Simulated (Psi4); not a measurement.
# C4H2 (1,3-butadiyne) at wB97X-D/6-311+G(d,p) (sweep point 7)

Aim: the vertical electron affinity of C4H2 (1,3-butadiyne) at wB97X-D/6-311+G** (sweep point 7), from 2 runs. Input form: a Python script.

Program for the calculation: Psi4 1.11.

### Step 1. The molecule

The species is C4H2 (6 atoms), typed as a singlet with charge 0. As SMILES, `C#CC#C`. Geometry: relaxed at PBE0-D4/def2-TZVP.

Bond lengths: C1–C2 1.205 Å, C2–C3 1.364 Å, C3–C4 1.205 Å, C1–H5 1.064 Å, C4–H6 1.064 Å. Angles: C1–C2–C3 180.0°, C2–C3–C4 180.0°, C2–C1–H5 180.0°, C3–C4–H6 180.0°.

### Step 2. The energy at wB97X-D/6-311+G(d,p) (sweep point 7)

The input, job.py:

```python
import psi4

psi4.set_memory('1600 MB')
psi4.set_num_threads(1)
psi4.set_output_file('output.dat', False)

molecule = psi4.geometry("""
0 1
C      1.419140    -1.102190     0.574700
C      0.512970    -0.398530     0.207720
C     -0.513080     0.398350    -0.207780
C     -1.419150     1.102170    -0.574710
H      2.219890    -1.723930     0.898960
H     -2.219770     1.724120    -0.898890
symmetry c1
""")

psi4.set_options({
    'reference': 'rks',
    'puream': True,
    'scf_type': 'pk',
    'dft_radial_points': 99,
    'dft_spherical_points': 590,
})

e, wfn = psi4.energy('wb97x-d/6-311+G**', return_wfn=True)
print(f'total energy {e:.8f} hartree = {e * 27.211386:.5f} eV')
```

Started as:

```console
python job.py
```

output.dat, shortened:

```text
[...]
  Running in c1 symmetry.
[...]
  Nuclear repulsion =   77.394978153830465
[...]
  Multiplicity = 1
[...]
  Nalpha       = 13
  Nbeta        = 13
[...]
   @RKS iter   1:  -153.30519454466054   -9.86375e-01   5.53824e-03 DIIS/ADIIS
[...]
   @RKS iter   7:  -153.45767032373169   -3.79015e-08   4.33285e-07 DIIS
[...]
    Orbital Energies [Eh]
    ---------------------
    Doubly Occupied:
       1A    -10.319205     2A    -10.318602     3A    -10.309738
       4A    -10.309735     5A     -0.913640     6A     -0.854140
       7A     -0.732800     8A     -0.634669     9A     -0.611331
      10A     -0.453096    11A     -0.453096    12A     -0.349498
      13A     -0.349498
[...]
  @RKS Final Energy:  -153.45767032373169
   => Energetics <=
    Nuclear Repulsion Energy =             77.3949781538304649
    One-Electron Energy =                -358.0573416611138668
    Two-Electron Energy =                 142.5451731471093808
    DFT Exchange-Correlation Energy =     -15.3397640610564885
    Empirical Dispersion Energy =          -0.0007159025011444
    VV10 Nonlocal Energy =                  0.0000000000000000
    Total Energy =                       -153.4576703237316906
[...]
 Multipole Moments:
 ------------------------------------------------------------------------------------
     Multipole            Electronic (a.u.)      Nuclear  (a.u.)        Total (a.u.)
 ------------------------------------------------------------------------------------
 L = 1.  Multiply by 2.5417464519 to convert [e a0] to [Debye]
 Dipole X            :         -0.0001944            0.0003054            0.0001110
 Dipole Y            :         -0.0000620            0.0000998            0.0000377
 Dipole Z            :          0.0000027           -0.0000018            0.0000009
 Magnitude           :                                                    0.0001172
[...]
```

On the terminal:

```text
total energy -153.45767032 hartree = -4175.79590 eV
```

Run time: 13 s. Hardware: 1 thread of Intel Xeon 6975P-C (Granite Rapids), shared host; peak memory 0.77 GiB.

### Step 3. The doublet anion

The input, run.py:

```python
import psi4

psi4.set_memory('1600 MB')
psi4.set_num_threads(1)
psi4.set_output_file('output.dat', False)

molecule = psi4.geometry("""
-1 2
C      1.419140    -1.102190     0.574700
C      0.512970    -0.398530     0.207720
C     -0.513080     0.398350    -0.207780
C     -1.419150     1.102170    -0.574710
H      2.219890    -1.723930     0.898960
H     -2.219770     1.724120    -0.898890
units angstrom
symmetry c1
""")

psi4.set_options({
    'basis': '6-311+G**',
    'reference': 'uks',
    'puream': True,
    'scf_type': 'pk',
    'dft_radial_points': 99,
    'dft_spherical_points': 590,
    'maxiter': 100,
})

result = psi4.energy('wb97x-d', molecule=molecule)
print('E =', round(result, 9))
for k, v in sorted(psi4.core.scalar_variables().items()):
    print(f'{k:45s} {v:18.10f}')
```

Started as:

```console
python run.py
```

output.dat, shortened:

```text
[...]
  Running in c1 symmetry.
[...]
  Nuclear repulsion =   77.394978153830465
[...]
  Multiplicity = 2
[...]
  Nalpha       = 14
  Nbeta        = 13
[...]
   @UKS iter   1:  -153.08453473455972   -7.65716e-01   7.58831e-03 DIIS/ADIIS
[...]
   @UKS iter  11:  -153.41879323488050   -4.80824e-08   4.04473e-07 DIIS
[...]
   @S^2 Observed:                7.568336535E-01
[...]
  @UKS Final Energy:  -153.41879323488050
   => Energetics <=
    Nuclear Repulsion Energy =             77.3949781538304649
    One-Electron Energy =                -363.7589075060200798
    Two-Electron Energy =                 148.4031533024696046
    DFT Exchange-Correlation Energy =     -15.4573012826592979
    Empirical Dispersion Energy =          -0.0007159025011444
    VV10 Nonlocal Energy =                  0.0000000000000000
    Total Energy =                       -153.4187932348804964
[...]
 Multipole Moments:
 ------------------------------------------------------------------------------------
     Multipole            Electronic (a.u.)      Nuclear  (a.u.)        Total (a.u.)
 ------------------------------------------------------------------------------------
 L = 1.  Multiply by 2.5417464519 to convert [e a0] to [Debye]
 Dipole X            :         -0.0002717            0.0003054            0.0000337
 Dipole Y            :         -0.0000939            0.0000998            0.0000059
 Dipole Z            :          0.0001292           -0.0000018            0.0001273
 Magnitude           :                                                    0.0001319
[...]
```

The script printed:

```text
E = -153.418793235
CURRENT ENERGY                                   -153.4187932349
CURRENT REFERENCE ENERGY                         -153.4187932349
DD SOLVATION ENERGY                                 0.0000000000
DFT FUNCTIONAL TOTAL ENERGY                      -153.4180773324
DFT TOTAL ENERGY                                 -153.4187932349
DFT VV10 ENERGY                                     0.0000000000
DFT XC ENERGY                                     -15.4573012827
DISPERSION CORRECTION ENERGY                       -0.0007159025
GRID ELECTRONS ALPHA                               13.9999996782
GRID ELECTRONS BETA                                12.9999999843
GRID ELECTRONS TOTAL                               26.9999996625
NUCLEAR REPULSION ENERGY                           77.3949781538
ONE-ELECTRON ENERGY                              -363.7589075060
PCM POLARIZATION ENERGY                             0.0000000000
PE ENERGY                                           0.0000000000
SCF ITERATION ENERGY                             -153.4187932349
SCF ITERATIONS                                     11.0000000000
SCF TOTAL ENERGY                                 -153.4187932349
TWO-ELECTRON ENERGY                               148.4031533025
WB97X-D DISPERSION CORRECTION ENERGY               -0.0007159025
XC GRID RADIAL POINTS                              99.0000000000
XC GRID SPHERICAL POINTS                          590.0000000000
XC GRID TOTAL POINTS                           339036.0000000000
```

Run time: 19 s. Hardware: 1 thread of Intel Xeon 6975P-C (Granite Rapids), shared host; peak memory 0.78 GiB.

### Step 4. Results

Level: wB97X-D/6-311+G** (sweep point 7).

```
                                         quantity          value
                       singlet C4H2: total energy  -153.45767 Eh
                      singlet C4H2: dipole moment         0.00 D
                        singlet C4H2: HOMO energy       -9.51 eV
                        singlet C4H2: LUMO energy        0.81 eV
                      singlet C4H2: HOMO–LUMO gap       10.32 eV
                  singlet C4H2: dispersion energy   -1.88 kJ/mol
                      doublet anion: total energy  -153.41879 Eh
doublet anion: HOMO energy (highest over α and β)        1.27 eV
 doublet anion: LUMO energy (lowest over α and β)        4.93 eV
                 doublet anion: dispersion energy   -1.88 kJ/mol
                              doublet anion: ⟨S²⟩          0.757
vertical electron affinity (to the doublet anion)      -1.058 eV
```

What this shows: The anion lies 1.06 eV (24 kcal/mol) above the neutral: the electron isn't bound at this level, and such a value depends on the basis. The HOMO of this anion lies above zero, so its frontier levels hang on the basis. The HOMO (doublet anion) lies at positive energy, 1.27 eV: either the electron is unbound or self-interaction and a compact basis push the level up; values depend on the basis.
